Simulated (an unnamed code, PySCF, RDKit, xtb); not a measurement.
**Solving CH5Si, step by step**

Given the formula CH5Si (odd number of electrons) and nothing else, which arrangement of the atoms is the most stable in the gas at 298.15 K, and what are its properties?

The funnel: GFN2-xTB relaxations, single points with a density functional, relaxations at PBE0-D4/def2-TZVP, harmonic vibrations, and a last energy at a higher level. All values are calculated.

6 further runs of the same task are left out: 6 set aside as unsound or not needed.

### 1 Drawing up candidates

All bonding patterns within simple valence rules are listed by program: one Lewis structure each, at most two rings and one unusual centre or charged pair. That gives 2 candidates.

Candidates are built by distance geometry, with a force field where one applies, in up to four conformers (letters a to d). 7 starts with atoms placed at random are added, to find patterns that the rules miss.

### 2 First filter: tight binding

All 9 starts are relaxed the same way. One of them, c372a (enumerated, embedded by distance geometry and MMFF94), in full:

start.xyz reads:

```xyz
7
c372a
C      0.174797     1.216718    -1.103648
Si     0.597726    -0.394789    -0.299589
H      0.262880     2.067091    -0.441876
H      0.834253     1.423082    -1.985816
H     -0.833495     1.161538    -1.507007
H      0.491430    -1.531524    -1.260188
H      1.999748    -0.329732     0.221884
```

Launch:

```console
$ xtb start.xyz --gfn 2 --opt --uhf 1
```

What it wrote, shortened:

```text
* xtb version 6.7.1
[...]
          :  # basis functions                  19          :
[...]
          :  # electrons                        13          :
[...]
          :  Hamiltonian                  GFN2-xTB          :
[...]
          :  net charge                          0          :
          :  unpaired electrons                  1          :
[...]
   *** convergence criteria satisfied after 10 iterations ***
[...]
   *** GEOMETRY OPTIMIZATION CONVERGED AFTER 5 ITERATIONS ***
[...]
   *** convergence criteria satisfied after 3 iterations ***
[...]
         ::                     SUMMARY                     ::
         :::::::::::::::::::::::::::::::::::::::::::::::::::::
         :: total energy              -6.345164883420 Eh    ::
         :: gradient norm              0.000224919623 Eh/a0 ::
         :: HOMO-LUMO gap              3.145841527792 eV    ::
         ::.................................................::
         :: SCC energy                -6.428784883905 Eh    ::
         :: -> isotropic ES            0.007625431240 Eh    ::
         :: -> anisotropic ES          0.001718165323 Eh    ::
         :: -> anisotropic XC          0.004829916560 Eh    ::
         :: -> dispersion             -0.002746415204 Eh    ::
         :: repulsion energy           0.083620000485 Eh    ::
         :: add. restraining           0.000000000000 Eh    ::
         :: total charge               0.000000000000 e     ::
         :::::::::::::::::::::::::::::::::::::::::::::::::::::
[...]
         7        1.0000           -0.2707073              -7.3663 (HOMO)
         8                         -0.1550997              -4.2205 (LUMO)
[...]
     #   Z          covCN         q      C6AA      α(0)
     1   6 C        3.650    -0.180    24.392     7.094
     2  14 Si       2.715     0.308   183.559    29.755
     3   1 H        0.925     0.019     2.742     2.589
     4   1 H        0.925     0.013     2.844     2.637
     5   1 H        0.925     0.019     2.741     2.589
     6   1 H        0.920    -0.090     5.222     3.574
     7   1 H        0.920    -0.090     5.223     3.574
[...]
     #   Z sym  total        # sym  WBO       # sym  WBO       # sym  WBO
 ---------------------------------------------------------------------------
     1   6 C    3.978 --     5 H    0.992     3 H    0.992     4 H    0.988
                             2 Si   0.916
     2  14 Si   2.729 --     1 C    0.916     6 H    0.894     7 H    0.894
     3   1 H    1.000 --     1 C    0.992
     4   1 H    1.000 --     1 C    0.988
     5   1 H    1.000 --     1 C    0.992
     6   1 H    0.991 --     2 Si   0.894
     7   1 H    0.991 --     2 Si   0.894
 ---------------------------------------------------------------------------
[...]
molecular dipole:
                 x           y           z       tot (Debye)
 q only:       -0.090      -0.175       0.233
   full:        0.020       0.119      -0.117       0.427
molecular quadrupole (traceless):
[...]
          | TOTAL ENERGY               -6.345164883420 Eh   |
          | GRADIENT NORM               0.000224919623 Eh/α |
          | HOMO-LUMO GAP               3.145841527792 eV   |
           -------------------------------------------------
[...]
```

### 3 What the search left

9 of the 9 relaxations converged; 4 ended on a minimum already found. 5 distinct structures remain:

```
label             start       SMILES after     spin  energy (kcal/mol)        note
c372a             drawn            C[SiH2]  doublet                0.0            
c024a  drawn and random        [CH2][SiH3]  doublet               13.8            
 c798            random  [CH2][SiH].[H][H]  doublet               61.7  fell apart
 c273            random  [CH2][SiH].[H][H]  doublet               62.1  fell apart
 c382            random  [CH][SiH2].[H][H]  doublet               73.5  fell apart
```

GFN2-xTB has no spin polarisation, so it can't rank spin states and is rough for open shells.

### 4 Second filter: single points

A choice of the minima (the low ones first, few conformers of a pattern, up to a cap) and the lowest that fell apart get a single point at r2SCAN-D4/def2-SVP on the tight-binding geometry, and one at HF/STO-3G for comparison. The first, c372a:

input.yaml reads:

```yaml
crystal:
  periodic: [false, false, false]
  atoms:
    - {symbol: C, position_ang: [0.170040, 1.230886, -1.142199]}
    - {symbol: Si, position_ang: [0.672320, -0.409596, -0.341067]}
    - {symbol: H, position_ang: [0.244959, 2.056180, -0.439208]}
    - {symbol: H, position_ang: [0.813891, 1.462100, -1.989811]}
    - {symbol: H, position_ang: [-0.853003, 1.198401, -1.506924]}
    - {symbol: H, position_ang: [0.480317, -1.557065, -1.219638]}
    - {symbol: H, position_ang: [1.998816, -0.368522, 0.262607]}
basis:
  gaussian:
    orbitals: def2-SVP
magnetization:
  spin_polarized: true
  initial_magnetization: 1
hamiltonian:
  xc: r2scan
  dispersion: d4
scf:
  lower_state_search: "off"
```

Launch:

```console
$ dft run input.yaml --threads 2 --pin off --max-ram 4350MiB --events-out events.jsonl --progress --plain --runs-dir runs
```

What it wrote, shortened:

```text
Warning: RAYON_NUM_THREADS=2 ignored (pool sized by the plan → 2); use --threads N
Functional definition: r2SCAN
  name "r2SCAN"
[...]
644 factors; their error is unknown
[...]
mean field -8989.99471455 eV, -330.3762121225 hartree, gradient 2.1e-6 eV, S^2 0.754238; 0 other end points of the search recorded, 0 dependent functions left out
reference -8989.99472418 eV, -330.3762124764 hartree; 13, 12 occupied and 44, 45 virtual orbitals, 644 factors
Total energy: -8990.01628564 eV, -330.3770048455 hartree
Checks for a lower state left out: stability, starts, cluster_reference, orbital_swaps, neighbouring_geometries, increment
```

Run time: 0.56 s. Hardware: 2 threads of Intel Xeon 6975P-C (Granite Rapids), shared host.

Relative energies in kcal/mol, each column from its lowest structure that stays in one piece:

```
label             SMILES     spin  GFN2-xTB  HF/STO-3G  r2SCAN-D4/def2-SVP
c372a            C[SiH2]  doublet       0.0        0.0                 0.0
c024a        [CH2][SiH3]  doublet      13.8        1.2                11.8
 c798  [CH2][SiH].[H][H]  doublet      61.7       90.5                65.3
```

### 5 Refinement at PBE0-D4/def2-TZVP

2 candidates are relaxed at PBE0-D4/def2-TZVP (chosen among the lowest in one piece). The first, c372a:

input.yaml, as its differences from that of step 4:

```diff
@@ -1 +1,3 @@
+basis:
+  gaussian: {orbitals: def2-TZVP}
 crystal:
@@ -10,12 +12,4 @@
     - {symbol: H, position_ang: [1.998816, -0.368522, 0.262607]}
-basis:
-  gaussian:
-    orbitals: def2-SVP
-magnetization:
-  spin_polarized: true
-  initial_magnetization: 1
-hamiltonian:
-  xc: r2scan
-  dispersion: d4
-scf:
-  lower_state_search: "off"
+magnetization: {spin_polarized: true, initial_magnetization: 1}
+hamiltonian: {xc: pbe0, dispersion: d4}
+relax: {f_tol: 0.003}
```

Launch:

```console
$ dft run input.yaml --threads 2 --pin off --max-ram 4350MiB --events-out events.jsonl --progress --plain --runs-dir runs
```

What it wrote, shortened:

```text
Warning: RAYON_NUM_THREADS=2 ignored (pool sized by the plan → 2); use --threads N
[...]
Functional definition: PBE0
  name "PBE0"
[...]
668 factors; their error is unknown
[...]
mean field -8990.65917483 eV, -330.4006305873 hartree, gradient 6.5e-5 eV, S^2 0.752923; 0 other end points of the search recorded, 0 dependent functions left out
[...]
reference -8990.65920351 eV, -330.4006316412 hartree; 13, 12 occupied and 85, 86 virtual orbitals, 668 factors
relax step   1: F+E_penalty+E_count = -8990.73694488 eV  Δ(F+E_penalty+E_count) = +0.000e0 eV  max|allowed force component| = 7.876e-1 eV/Å  Δτ_max = 0.0000 Å  (25 SCF iters, accepted)
[...]
relax step   5: F+E_penalty+E_count = -8990.77231236 eV  Δ(F+E_penalty+E_count) = -2.919e-6 eV  max|allowed force component| = 1.500e-2 eV/Å  Δτ_max = 0.0009 Å  (22 SCF iters, accepted)
[...]
668 factors; their error is unknown
mean field -8990.69431608 eV, -330.4019220046 hartree, gradient 6.0e-6 eV, S^2 0.752586; 1 other end points of the search recorded, 0 dependent functions left out
[...]
reference -8990.69434479 eV, -330.4019230595 hartree; 13, 12 occupied and 85, 86 virtual orbitals, 668 factors
Total energy: -8990.77234602 eV, -330.4047895517 hartree
Atom 0 at     0.167587     1.226867    -1.136342 Å, force    -0.000343     0.000301     0.000063 eV/Å
Atom 1 at     0.629010    -0.391903    -0.310604 Å, force     0.000202    -0.000378     0.000197 eV/Å
Atom 2 at     0.248368     2.058142    -0.433266 Å, force     0.000151    -0.000073     0.000085 eV/Å
Atom 3 at     0.832223     1.429614    -1.981686 Å, force     0.000207    -0.000031    -0.000111 eV/Å
Atom 4 at    -0.857594     1.193587    -1.510182 Å, force     0.000027    -0.000200    -0.000114 eV/Å
Atom 5 at     0.493709    -1.546703    -1.243207 Å, force    -0.000273     0.000103    -0.000156 eV/Å
Atom 6 at     2.014036    -0.357220     0.239047 Å, force     0.000030     0.000277     0.000037 eV/Å
Dipole moment:    -0.047178     0.166832    -0.085501 e Å
```

Wall time 6.6 s (2 threads of Intel Xeon 6975P-C (Granite Rapids), shared host).

Energy change by step (eV): 0.0000, -0.0324, -0.0352, -0.0354, -0.0354, -0.0354.

After the run. Bond lengths: C1–Si2 1.875 Å, C1–H3 1.092 Å, C1–H4 1.094 Å, C1–H5 1.092 Å, Si2–H6 1.491 Å, Si2–H7 1.491 Å. Angles: C1–Si2–H6 111.8°, C1–Si2–H7 111.8°, Si2–C1–H3 110.8°, Si2–C1–H4 110.5°, Si2–C1–H5 110.8°, H6–Si2–H7 109.5°, H3–C1–H4 108.1°, H3–C1–H5 108.3°, H4–C1–H5 108.1°.

### 6 Ranking at PBE0-D4/def2-TZVP

```
label     spin  r2SCAN-D4/def2-SVP (kcal/mol)  PBE0-D4/def2-TZVP, relaxed (kcal/mol)   time
c372a  doublet                            0.0                                    0.0  6.6 s
c024a  doublet                           11.8                                   12.8  6.3 s
```

c372a: Bond lengths: C1–Si2 1.875 Å, C1–H3 1.092 Å, C1–H4 1.094 Å, C1–H5 1.092 Å, Si2–H6 1.491 Å, Si2–H7 1.491 Å. Angles: C1–Si2–H6 111.8°, C1–Si2–H7 111.8°, Si2–C1–H3 110.8°, Si2–C1–H4 110.5°, Si2–C1–H5 110.8°, H6–Si2–H7 109.5°, H3–C1–H4 108.1°, H3–C1–H5 108.3°, H4–C1–H5 108.1°.

c024a: Bond lengths: C1–Si2 1.840 Å, C1–H3 1.085 Å, C1–H4 1.085 Å, Si2–H5 1.487 Å, Si2–H6 1.492 Å, Si2–H7 1.487 Å. Angles: C1–Si2–H5 110.4°, C1–Si2–H6 111.3°, C1–Si2–H7 110.3°, Si2–C1–H3 122.6°, Si2–C1–H4 122.6°, H5–Si2–H6 107.7°, H5–Si2–H7 109.4°, H6–Si2–H7 107.7°, H3–C1–H4 114.8°.

### 7 Harmonic analysis of the finalists

The lowest few in one piece go on as finalists. Harmonic vibrations at PBE0-D4/def2-TZVP test each finalist and give the zero-point energy and the thermal terms. The first, c372a:

input.yaml reads:

```yaml
crystal:
  periodic: [false, false, false]
  atoms:
    - symbol: C
      position_ang: [0.167587, 1.226867, -1.136342]
    - symbol: Si
      position_ang: [0.629010, -0.391903, -0.310604]
    - symbol: H
      position_ang: [0.248368, 2.058142, -0.433266]
    - symbol: H
      position_ang: [0.832223, 1.429614, -1.981686]
    - symbol: H
      position_ang: [-0.857594, 1.193587, -1.510182]
    - symbol: H
      position_ang: [0.493709, -1.546703, -1.243207]
    - symbol: H
      position_ang: [2.014036, -0.357220, 0.239047]
basis:
  gaussian: {orbitals: def2-TZVP}
magnetization: {spin_polarized: true, initial_magnetization: 1}
hamiltonian: {xc: pbe0, dispersion: d4}
scf: {lower_state_search: "off"}
phonons: {}
```

Launch:

```console
$ dft run input.yaml --threads 2 --pin off --max-ram 4350MiB --events-out events.jsonl --progress --plain --runs-dir runs
```

What it wrote, shortened:

```text
Warning: RAYON_NUM_THREADS=2 ignored (pool sized by the plan → 2); use --threads N
[... 2 set-up lines as earlier in the session ...]
[...]
668 factors; their error is unknown
[...]
mean field -8990.69431615 eV, -330.4019220069 hartree, gradient 4.6e-6 eV, S^2 0.752586; 0 other end points of the search recorded, 0 dependent functions left out
[...]
reference -8990.69434485 eV, -330.4019230618 hartree; 13, 12 occupied and 85, 86 virtual orbitals, 668 factors
[...]
668 factors; their error is unknown
mean field -8990.69415945 eV, -330.4019162483 hartree, gradient 1.3e-6 eV, S^2 0.752583; 0 other end points of the search recorded, 0 dependent functions left out
[...]
reference -8990.69418815 eV, -330.4019173031 hartree; 13, 12 occupied and 85, 86 virtual orbitals, 668 factors
[...]
668 factors; their error is unknown
[...]
Total energy: -8990.77234608 eV, -330.4047895541 hartree
Atom 0 at     0.167587     1.226867    -1.136342 Å, force    -0.000368     0.000295     0.000090 eV/Å
Atom 1 at     0.629010    -0.391903    -0.310604 Å, force     0.000203    -0.000384     0.000196 eV/Å
Atom 2 at     0.248368     2.058142    -0.433266 Å, force     0.000151    -0.000075     0.000077 eV/Å
Atom 3 at     0.832223     1.429614    -1.981686 Å, force     0.000221    -0.000022    -0.000132 eV/Å
Atom 4 at    -0.857594     1.193587    -1.510182 Å, force     0.000036    -0.000197    -0.000114 eV/Å
Atom 5 at     0.493709    -1.546703    -1.243207 Å, force    -0.000274     0.000105    -0.000155 eV/Å
Atom 6 at     2.014036    -0.357220     0.239047 Å, force     0.000029     0.000279     0.000036 eV/Å
Dipole moment:    -0.047178     0.166832    -0.085501 e Å
Vibrations: 182.16 520.87 560.07 701.65 834.05 880.79 928.06 1267.93 1443.39 1447.06 2188.46 2210.91 3045.72 3126.38 3146.11 cm⁻¹, zero-point energy 1.393807 eV
Checks for a lower state left out: stability, starts, cluster_reference, orbital_swaps, neighbouring_geometries, increment
```

It took 25 s on 2 threads of Intel Xeon 6975P-C (Granite Rapids), shared host.

### 8 Zero-point energy and free-energy terms

At 298.15 K and 1 atm, ideal gas, rigid rotor and harmonic oscillator:

```
label       SMILES     spin  point group  lowest mode (cm⁻¹)  zero-point (kcal/mol)  G − E (kcal/mol)
c372a      C[SiH2]  doublet           Cs                 182                   32.1              16.2
c024a  [CH2][SiH3]  doublet           Cs                  40                   29.4              12.8
```

### 9 Energies at the top level

Each finalist gets a single point at CCSD(T)/def2-TZVP.

c372a, CCSD(T)/def2-TZVP:

input.yaml, as its differences from that of step 7:

```diff
@@ -18,6 +18,11 @@
 basis:
-  gaussian: {orbitals: def2-TZVP}
-magnetization: {spin_polarized: true, initial_magnetization: 1}
-hamiltonian: {xc: pbe0, dispersion: d4}
-scf: {lower_state_search: "off"}
-phonons: {}
+  gaussian:
+    orbitals: def2-TZVP
+magnetization:
+  spin_polarized: true
+  initial_magnetization: 1
+correlation:
+  method: ccsd_t
+  frozen_orbitals: {H: 0, C: 1, Si: 5}
+scf:
+  omitted_lower_state_checks: [cluster_reference]
```

Launch:

```console
$ dft run input.yaml --threads 2 --pin off --max-ram 4350MiB --events-out events.jsonl --progress --plain --runs-dir runs
```

What it wrote, shortened:

```text
Warning: RAYON_NUM_THREADS=2 ignored (pool sized by the plan → 2); use --threads N
Functional definition: HF
  name "HF"
[...]
658 factors; integrals over basis functions are off by at most 1.3e-3 eV
[...]
mean field -8971.52362632 eV, -329.6974121500 hartree, gradient 2.6e-6 eV, S^2 0.754137; 0 other end points of the search recorded, 0 dependent functions left out
6 core orbitals not correlated: weight in the atoms' cores, before any rotation towards them, 1.000 or more for the frozen orbitals, at most 0.000 for the correlated occupied ones
reference -8971.52362632 eV, -329.6974121500 hartree; 7, 6 occupied and 85, 86 virtual orbitals, 658 factors
second order -7.51980571 eV of doubles, -0.00000000 eV of singles
cycle   1  -8.23754211 eV  change   -7.2e-1 eV  update   6.6e-2
[...]
cycle   9  -8.54533700 eV  change    3.1e-6 eV  update   1.4e-5
perturbative correction -0.28153420 eV, -0.0103461912 hartree
Total energy: -8980.35049752 eV, -330.0217936836 hartree
Checks for a lower state left out: cluster_reference
```

It took 3.9 s on 2 threads of Intel Xeon 6975P-C (Granite Rapids), shared host; peak memory 0.6 GiB.

### 10 c024a at CCSD(T)/def2-TZVP

input.yaml reads:

```yaml
basis:
  gaussian:
    orbitals: def2-TZVP
crystal:
  periodic: [false, false, false]
  atoms:
    - {symbol: C, position_ang: [-0.333248, 1.150641, -1.248494]}
    - {symbol: Si, position_ang: [1.081551, 0.124149, -0.674173]}
    - {symbol: H, position_ang: [-0.381276, 1.572671, -2.247147]}
    - {symbol: H, position_ang: [-1.201877, 1.347641, -0.628554]}
    - {symbol: H, position_ang: [2.340081, 0.560814, -1.335620]}
    - {symbol: H, position_ang: [0.873374, -1.316386, -1.002606]}
    - {symbol: H, position_ang: [1.235216, 0.234709, 0.800902]}
total_charge: 0
magnetization:
  spin_polarized: true
  initial_magnetization: 1
correlation:
  method: ccsd_t
  frozen_orbitals: {H: 0, C: 1, Si: 5}
scf:
  omitted_lower_state_checks: [cluster_reference]
```

Launch:

```console
$ dft run input.yaml --threads 2 --pin off --max-ram 4350MiB --events-out events.jsonl --progress --plain --runs-dir runs
```

What it wrote, shortened:

```text
Warning: RAYON_NUM_THREADS=2 ignored (pool sized by the plan → 2); use --threads N
[... 2 set-up lines as earlier in the session ...]
[...]
666 factors; integrals over basis functions are off by at most 1.3e-3 eV
[...]
mean field -8971.34066263 eV, -329.6906883587 hartree, gradient 6.1e-6 eV, S^2 0.761322; 0 other end points of the search recorded, 0 dependent functions left out
6 core orbitals not correlated: weight in the atoms' cores, before any rotation towards them, 1.000 or more for the frozen orbitals, at most 0.000 for the correlated occupied ones
reference -8971.34066263 eV, -329.6906883587 hartree; 7, 6 occupied and 85, 86 virtual orbitals, 666 factors
second order -7.11529579 eV of doubles, -0.00000000 eV of singles
cycle   1  -7.96524199 eV  change   -8.5e-1 eV  update   6.6e-2
[...]
cycle  10  -8.28610632 eV  change    1.2e-6 eV  update   8.1e-6
perturbative correction -0.24519975 eV, -0.0090109245 hartree
Total energy: -8979.87196871 eV, -330.0042080741 hartree
Checks for a lower state left out: cluster_reference
```

Wall time 4.2 s (2 threads of Intel Xeon 6975P-C (Granite Rapids), shared host); peak memory 0.6 GiB.

### 11 Putting it together

Energies in kcal/mol from c372a; G adds the thermal terms to the CCSD(T)/def2-TZVP energy. The columns left of the relaxed level are at the tight-binding geometries.

```
label       SMILES     spin  GFN2-xTB  HF/STO-3G  r2SCAN-D4/def2-SVP  PBE0-D4/def2-TZVP  HF/def2-TZVP  MP2/def2-TZVP  CCSD(T)/def2-TZVP    G  share at equilibrium     T1
c372a      C[SiH2]  doublet       0.0        0.0                 0.0                0.0           0.0            0.0                0.0  0.0               100.0 %  0.013
c024a  [CH2][SiH3]  doublet      13.8        1.2                11.8               12.8           4.2           13.5               11.0  7.6               < 0.1 %  0.013
```

Lowest found: c372a, `C[SiH2]`, a doublet of point group Cs. Bond lengths: C1–Si2 1.875 Å, C1–H3 1.092 Å, C1–H4 1.094 Å, C1–H5 1.092 Å, Si2–H6 1.491 Å, Si2–H7 1.491 Å. Angles: C1–Si2–H6 111.8°, C1–Si2–H7 111.8°, Si2–C1–H3 110.8°, Si2–C1–H4 110.5°, Si2–C1–H5 110.8°, H6–Si2–H7 109.5°, H3–C1–H4 108.1°, H3–C1–H5 108.3°, H4–C1–H5 108.1°.

```xyz
7

C     0.1676    1.2269   -1.1363
Si    0.6290   -0.3919   -0.3106
H     0.2484    2.0581   -0.4333
H     0.8322    1.4296   -1.9817
H    -0.8576    1.1936   -1.5102
H     0.4937   -1.5467   -1.2432
H     2.0140   -0.3572    0.2390
```

(Part 1 of 2 ends here.)
